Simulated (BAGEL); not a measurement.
**CClO+ (SMILES [O+]#CCl): levels of theory compared**

Aim: a comparison of 3 runs (HF/6-31G*, HF/def2-TZVPP, FCI/STO-3G) of CClO+. 

The calculation is run with BAGEL 1.2.2.

**1. Starting point**

CClO+ has 3 atoms, charge +1, and is taken as a singlet. SMILES: `[O+]#CCl`. One bond was lengthened or shortened from a relaxed shape.

Bond lengths: O1–C2 1.458 Å, C2–Cl3 1.528 Å. Angles: O1–C2–Cl3 179.7°.

**2. The energy at HF/6-31G(d) (density fitting with qzvpp-jkfit, spherical functions) (run 1)**

The input, input.json:

```json
{ "bagel" : [

{
  "title" : "molecule",
  "basis" : "6-31gs.json",
  "df_basis" : "qzvpp-jkfit",
  "angstrom" : "true",
  "geometry" : [
    { "atom" : "O", "xyz" : [      -0.858198,       1.303450,      -0.324077 ] },
    { "atom" : "C", "xyz" : [      -0.074560,       0.109500,      -0.028570 ] },
    { "atom" : "Cl", "xyz" : [       0.751910,      -1.137410,       0.284450 ] }
  ]
},

{ "title" : "hf", "charge" : 1 },

{ "title" : "print", "file" : "orbitals.molden", "orbitals" : "true" }

]}
```

The basis set 6-31G* is read from a file made from the Basis Set Exchange's data (not shown).

Launch:

```console
$ BAGEL_NUM_THREADS=1 BAGEL input.json > input.out
```

The program printed:

```text
* using 1 threads per process

  ===============================================================
  ===============================================================

  *** Geometry ***

  { "atom" : "O", "xyz" : [     -1.621759,      2.463164,     -0.612417 ] },
  { "atom" : "C", "xyz" : [     -0.140898,      0.206925,     -0.053989 ] },
  { "atom" : "Cl", "xyz" : [      1.420904,     -2.149393,      0.537533 ] },

  Number of auxiliary basis functions:      280

  Since a DF basis is specified, we compute 2- and 3-index integrals:
    o Being stored without compression. Storage requirement is 0.005 GB

  Number of basis functions:       46
  Number of electrons      :       31

    * METHOD: MOLECULE                             0.05

  *** RHF ***

  === Nuclear Repulsion ===
    76.8294887483

      * DIIS with orbital gradients will be used.

  === RHF iteration (6-31gs.json) ===
      0       -571.36306542          0.04493286           0.01
      1       -570.61345696          0.08792431           0.01
      2       -571.67930887          0.00456286           0.01
      3       -571.68323824          0.00191924           0.01
      4       -571.68407340          0.00095136           0.01
      5       -571.68431109          0.00036905           0.01
[... 8 lines of this table left out ...]
     14       -571.68439488          0.00000001           0.01
     15       -571.68439488          0.00000001           0.01
    * SCF iteration converged.

    * Permanent dipole moment:
           (   -0.650965,     0.991141,    -0.245551) a.u.

    * METHOD: HF                                   0.22

    * METHOD: PRINT                                0.00

  ===============================================================
```

Wall time 0.42 s (1 thread of Arm Neoverse V2, shared host).

**3. The energy at HF/def2-TZVPP (density fitting with qzvpp-jkfit) (run 2)**

The input, job.json:

```json
{ "bagel" : [

{
  "title" : "molecule",
  "basis" : "tzvpp",
  "df_basis" : "qzvpp-jkfit",
  "angstrom" : "true",
  "geometry" : [
    { "atom" : "O", "xyz" : [   -0.858198,    1.303450,   -0.324077 ] },
    { "atom" : "C", "xyz" : [   -0.074560,    0.109500,   -0.028570 ] },
    { "atom" : "Cl", "xyz" : [    0.751910,   -1.137410,    0.284450 ] }
  ]
},
{
  "title" : "hf",
  "charge" : 1
},
{
  "title" : "print",
  "file" : "orbitals.molden",
  "orbitals" : "true"
}

]}
```

Launch:

```console
$ BAGEL_NUM_THREADS=1 BAGEL job.json > job.out
```

The program printed:

```text
* using 1 threads per process

  ===============================================================
  ===============================================================

  *** Geometry ***

  { "atom" : "O", "xyz" : [     -1.621759,      2.463164,     -0.612417 ] },
  { "atom" : "C", "xyz" : [     -0.140898,      0.206925,     -0.053989 ] },
  { "atom" : "Cl", "xyz" : [      1.420904,     -2.149393,      0.537533 ] },

  Number of auxiliary basis functions:      280

  Since a DF basis is specified, we compute 2- and 3-index integrals:
    o Being stored without compression. Storage requirement is 0.024 GB

  Number of basis functions:      104
  Number of electrons      :       31

    * METHOD: MOLECULE                             0.09

  *** RHF ***

  === Nuclear Repulsion ===
    76.8294887483

      * DIIS with orbital gradients will be used.

  === RHF iteration (tzvpp) ===
      0       -571.43846405          0.02900430           0.03
      1       -570.62781292          0.05776836           0.03
      2       -571.76525993          0.00259229           0.03
      3       -571.76898598          0.00117780           0.03
      4       -571.76961604          0.00060549           0.03
      5       -571.76984275          0.00024520           0.03
[... 8 lines of this table left out ...]
     14       -571.76994039          0.00000001           0.03
     15       -571.76994039          0.00000001           0.03
    * SCF iteration converged.

    * Permanent dipole moment:
           (   -0.716844,     1.090468,    -0.270509) a.u.

    * METHOD: HF                                   0.59

    * METHOD: PRINT                                0.01

  ===============================================================
```

It took 0.86 s on 1 thread of Arm Neoverse V2, shared host.

**4. The energy at FCI/STO-3G (density fitting with qzvpp-jkfit) (run 3)**

The input, input.json:

```json
{ "bagel": [

{
  "title": "molecule",
  "basis": "sto-3g",
  "df_basis": "qzvpp-jkfit",
  "angstrom": "true",
  "geometry": [
    { "atom": "O", "xyz": [      -0.858198,       1.303450,      -0.324077 ] },
    { "atom": "C", "xyz": [      -0.074560,       0.109500,      -0.028570 ] },
    { "atom": "Cl", "xyz": [       0.751910,      -1.137410,       0.284450 ] }
  ]
},

{
  "title": "hf",
  "charge": 1
},

{
  "title": "fci",
  "nstate": 1,
  "charge": 1,
  "ncore": 7
}

]}
```

Launch:

```console
$ BAGEL_NUM_THREADS=1 BAGEL input.json > input.out
```

The program printed:

```text
* using 1 threads per process

  ===============================================================
  ===============================================================

  *** Geometry ***

  { "atom" : "O", "xyz" : [     -1.621759,      2.463164,     -0.612417 ] },
  { "atom" : "C", "xyz" : [     -0.140898,      0.206925,     -0.053989 ] },
  { "atom" : "Cl", "xyz" : [      1.420904,     -2.149393,      0.537533 ] },

  Number of auxiliary basis functions:      280

[... 21 lines left out ...]
    * SCF iteration converged.
[... 1 line left out ...]
    * Permanent dipole moment:
[... 47 lines left out ...]
     * ci vector, state   0, <S^2> = -0.0000
[... 18 lines left out ...]
    * METHOD: FCI                                 10.32

  ===============================================================
```

Run time: 11 s. Hardware: 1 thread of Arm Neoverse V2, shared host; peak memory 0.42 GiB.

**5. Overview of the runs**

```
run                                                              level  number of roots  frozen core orbitals  energy (Eh)  HOMO energy (eV)  LUMO energy (eV)  HOMO–LUMO gap (eV)  wall time
  1  HF/6-31G* (density fitting with qzvpp-jkfit, spherical functions)                –                     –  -571.684395            -21.15             -6.96               14.20     0.42 s
  2                   HF/def2-TZVPP (density fitting with qzvpp-jkfit)                –                     –  -571.769940            -21.08             -6.96               14.12     0.86 s
  3                      FCI/STO-3G (density fitting with qzvpp-jkfit)                1                     7  -565.589047                 –                 –                   –       11 s
```

**6. Outcome**

| quantity | value |
| --- | --- |
| run 3: total energy | -565.58905 Eh |

In words: In run 3 the basis is minimal, so dipoles, gaps and forces are rough. All runs together took 12 s, the longest 11 s.
